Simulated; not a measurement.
**B2S, triplet: vertical spin and charge gaps**

Geometry (PBE0/def2-TZVP stationary point for this spin, not checked as a minimum):

```yaml
atoms:
  - { symbol: B, position_ang: [0.0000, 0.0000, 1.6010] }
  - { symbol: B, position_ang: [0.0000, 0.0000, 0.0083] }
  - { symbol: S, position_ang: [0.0000, 0.0000, -1.6093] }
```

Basis cc-pVDZ. Only valence electrons are correlated (noble-gas cores frozen). Prefix R: restricted or restricted open-shell reference; prefix U: unrestricted. Active spaces: valence = (10e, 11o, short of the full valence) chosen from the atoms' valence shells.

Gaps are energies of the second state less the first, at fixed atoms, for a selection of the levels run; each method lands on the state that its own search finds for that charge and spin.

Quintet less triplet: 2.576 eV at UCCSDT(Q).

```tsv
level	gap (eV)	error (meV)
RHF	1.867	-709
RMP2	2.590	14
UMP2	2.625	49
RCCSD(T)	2.560	-16
BCCD(T)	2.558	-18
UCCSDT	2.561	-15
CASSCF (valence space)	2.745	169
MRCISD (valence space)	2.565	-11
MRCISD+Q (valence space)	2.529	-47
B2PLYP	2.642	66
```

In so small a basis the reference is far from its limit. A double hybrid takes much of its correlation from a semilocal functional, which needs less basis, so its difference from the reference holds the reference's basis and frozen-core error beside its own.

Full CI isn't at hand for all of this; UCCSDT(Q) serves as the reference, and is uncertain by the last step of the cluster series or more. The frozen core follows each run's orbitals, which can shift R against U totals by a few meV.

Timing: 122 timed runs behind this (inputs of 3 atoms) took 2.3 s to 4 min of wall time each (median 25 s), on one thread of AMD EPYC. Among them: PBE0/cc-pVDZ (8 runs), 2.3 to 20 s each; B2PLYP/cc-pVDZ (7 runs), 7.5 to 44 s each; PBE/cc-pVDZ (7 runs), 6 to 25 s each; BCCD(T)/cc-pVDZ (7 runs), 4.8 to 65 s each; CCSD(T)/cc-pVDZ (14 runs), 8.5 s to 2 min each; CCSDT(Q)/cc-pVDZ (14 runs), 27 s to 4 min each. This isn't a like-for-like benchmark. The hosts were shared, so the times are rough. The program was a development build.
